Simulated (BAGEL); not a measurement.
**CH2ClFO2 (SMILES OC(O)(F)Cl) at HF/STO-3G (density fitting with qzvpp-jkfit)**

What is the energy change on altering one bond length of CH2ClFO2 at HF/STO-3G (density fitting with qzvpp-jkfit)? 

The calculation is run with BAGEL 1.2.2.

1 further run of the same task is left out (set aside as unsound or not needed).

## Step 1: Starting point

CH2ClFO2: 7 atoms, total charge 0, spin state singlet. As SMILES, `OC(O)(F)Cl`. The coordinates come from a PBE0-D4/def2-TZVP relaxation. This is one conformer, not always the lowest.

Bond lengths: O1–C2 1.362 Å, C2–O3 1.361 Å, C2–F4 1.344 Å, C2–Cl5 1.788 Å, O1–H6 0.963 Å, O3–H7 0.966 Å. Angles: O1–C2–O3 114.2°, O1–C2–F4 105.3°, O1–C2–Cl5 112.0°, O3–C2–F4 110.8°, O3–C2–Cl5 106.1°, F4–C2–Cl5 108.3°, C2–O1–H6 108.2°, C2–O3–H7 107.0°.

## Step 2: The energy at HF/STO-3G (density fitting with qzvpp-jkfit)

Input file input.json:

```json
{ "bagel" : [

{
  "title" : "molecule",
  "basis" : "sto-3g",
  "df_basis" : "qzvpp-jkfit",
  "angstrom" : true,
  "geometry" : [
    { "atom" : "O", "xyz" : [   -1.014300,    0.070500,    0.637700 ] },
    { "atom" : "C", "xyz" : [   -0.053000,   -0.102500,   -0.311200 ] },
    { "atom" : "O", "xyz" : [    1.217700,   -0.108700,    0.177100 ] },
    { "atom" : "F", "xyz" : [   -0.343500,   -1.273800,   -0.902000 ] },
    { "atom" : "Cl", "xyz" : [   -0.100800,    1.181500,   -1.554500 ] },
    { "atom" : "H", "xyz" : [   -0.894100,    0.941300,    1.031900 ] },
    { "atom" : "H", "xyz" : [    1.249300,   -0.776200,    0.875200 ] }
  ]
},
{ "title" : "hf" },
{ "title" : "print", "file" : "orbitals.molden", "orbitals" : true }

]}
```

Launch:

```bash
$ BAGEL_NUM_THREADS=1 BAGEL input.json > input.out
```

The log of the run:

```text
* using 1 threads per process

  ===============================================================
  ===============================================================

  *** Geometry ***

  { "atom" : "O", "xyz" : [     -1.916749,      0.133226,      1.205078 ] },
  { "atom" : "C", "xyz" : [     -0.100155,     -0.193697,     -0.588083 ] },
  { "atom" : "O", "xyz" : [      2.301120,     -0.205413,      0.334670 ] },
  { "atom" : "F", "xyz" : [     -0.649121,     -2.407133,     -1.704533 ] },
  { "atom" : "Cl", "xyz" : [     -0.190484,      2.232711,     -2.937579 ] },
  { "atom" : "H", "xyz" : [     -1.689604,      1.778799,      1.950008 ] },
  { "atom" : "H", "xyz" : [      2.360835,     -1.466805,      1.653888 ] },

  Number of auxiliary basis functions:      470

  Since a DF basis is specified, we compute 2- and 3-index integrals:
    o Being stored without compression. Storage requirement is 0.004 GB

  Number of basis functions:       31
  Number of electrons      :       50

    * METHOD: MOLECULE                             0.14

  *** RHF ***

  === Nuclear Repulsion ===
   251.2787348496

      * DIIS with orbital gradients will be used.

  === RHF iteration (sto-3g) ===
      0       -738.65397737          0.02662075           0.02
      1       -738.83873770          0.00868218           0.02
      2       -738.85665626          0.00114237           0.02
      3       -738.85751765          0.00016590           0.02
      4       -738.85753608          0.00004449           0.02
      5       -738.85753729          0.00000841           0.02
      6       -738.85753733          0.00000199           0.02
      7       -738.85753733          0.00000055           0.02
      8       -738.85753733          0.00000014           0.02
      9       -738.85753733          0.00000005           0.02
     10       -738.85753733          0.00000001           0.02
     11       -738.85753733          0.00000000           0.02
    * SCF iteration converged.

    * Permanent dipole moment:
           (   -0.103587,     0.197190,    -1.084895) a.u.

    * METHOD: HF                                   0.32

    * METHOD: PRINT                                0.00

  ===============================================================
```

It took 0.73 s on 1 thread of Arm Neoverse V2, shared host; peak memory 0.083 GiB.

## Step 3: The distorted shape at the same level

Input file input.json:

```json
{ "bagel" : [

{
  "title" : "molecule",
  "basis" : "sto-3g",
  "df_basis" : "qzvpp-jkfit",
  "angstrom" : true,
  "geometry" : [
    { "atom" : "O", "xyz" : [      -1.158464,       0.096444,       0.780004 ] },
    { "atom" : "C", "xyz" : [      -0.053000,      -0.102500,      -0.311200 ] },
    { "atom" : "O", "xyz" : [       1.217700,      -0.108700,       0.177100 ] },
    { "atom" : "F", "xyz" : [      -0.343500,      -1.273800,      -0.902000 ] },
    { "atom" : "Cl", "xyz" : [      -0.100800,       1.181500,      -1.554500 ] },
    { "atom" : "H", "xyz" : [      -1.038264,       0.967244,       1.174204 ] },
    { "atom" : "H", "xyz" : [       1.249300,      -0.776200,       0.875200 ] }
  ]
},

{
  "title" : "hf"
},

{
  "title" : "print",
  "file" : "orbitals.molden",
  "orbitals" : true
}

]}
```

Launch:

```bash
$ BAGEL_NUM_THREADS=1 BAGEL input.json > input.out
```

The log of the run:

```text
* using 1 threads per process

  ===============================================================
  ===============================================================

  *** Geometry ***

  { "atom" : "O", "xyz" : [     -2.189180,      0.182253,      1.473994 ] },
  { "atom" : "C", "xyz" : [     -0.100155,     -0.193697,     -0.588083 ] },
  { "atom" : "O", "xyz" : [      2.301120,     -0.205413,      0.334670 ] },
  { "atom" : "F", "xyz" : [     -0.649121,     -2.407133,     -1.704533 ] },
  { "atom" : "Cl", "xyz" : [     -0.190484,      2.232711,     -2.937579 ] },
  { "atom" : "H", "xyz" : [     -1.962035,      1.827826,      2.218924 ] },
  { "atom" : "H", "xyz" : [      2.360835,     -1.466805,      1.653888 ] },

  Number of auxiliary basis functions:      470

  Since a DF basis is specified, we compute 2- and 3-index integrals:
    o Being stored without compression. Storage requirement is 0.004 GB

  Number of basis functions:       31
  Number of electrons      :       50

    * METHOD: MOLECULE                             0.14

  *** RHF ***

  === Nuclear Repulsion ===
   244.3021608385

      * DIIS with orbital gradients will be used.

  === RHF iteration (sto-3g) ===
      0       -738.61394388          0.02883142           0.02
      1       -738.81492254          0.01122382           0.02
      2       -738.84351658          0.00121724           0.02
      3       -738.84448601          0.00020891           0.02
      4       -738.84451177          0.00005673           0.02
      5       -738.84451378          0.00001382           0.02
      6       -738.84451391          0.00000394           0.02
      7       -738.84451392          0.00000144           0.02
      8       -738.84451393          0.00000043           0.02
      9       -738.84451393          0.00000016           0.02
     10       -738.84451393          0.00000003           0.02
     11       -738.84451393          0.00000001           0.02
     12       -738.84451393          0.00000000           0.02
    * SCF iteration converged.

    * Permanent dipole moment:
           (   -0.195214,     0.227124,    -0.975415) a.u.

    * METHOD: HF                                   0.34

    * METHOD: PRINT                                0.00

  ===============================================================
```

Wall time 0.73 s (1 thread of Arm Neoverse V2, shared host); peak memory 0.083 GiB.

## Step 4: Outcome

At HF/STO-3G (density fitting with qzvpp-jkfit):

| quantity | value |
| --- | --- |
| first shape: total energy | -738.85754 Eh |
| first shape: dipole moment | 2.82 D |
| first shape: HOMO energy | -10.90 eV |
| first shape: LUMO energy | 9.13 eV |
| first shape: HOMO–LUMO gap | 20.03 eV |
| distorted shape: total energy | -738.84451 Eh |
| distorted shape: dipole moment | 2.59 D |
| distorted shape: HOMO energy | -10.65 eV |
| distorted shape: LUMO energy | 8.94 eV |
| distorted shape: HOMO–LUMO gap | 19.59 eV |
| energy change with the O1–C2 bond stretched from 1.362 to 1.566 Å | 0.354 eV |

**Reading.** With the O1–C2 bond stretched from 1.362 to 1.566 Å the energy rises by 0.35 eV (34.2 kJ/mol). The first shape isn't relaxed at this level, so the change isn't measured from a minimum. The minimal basis adds a large error of its own.
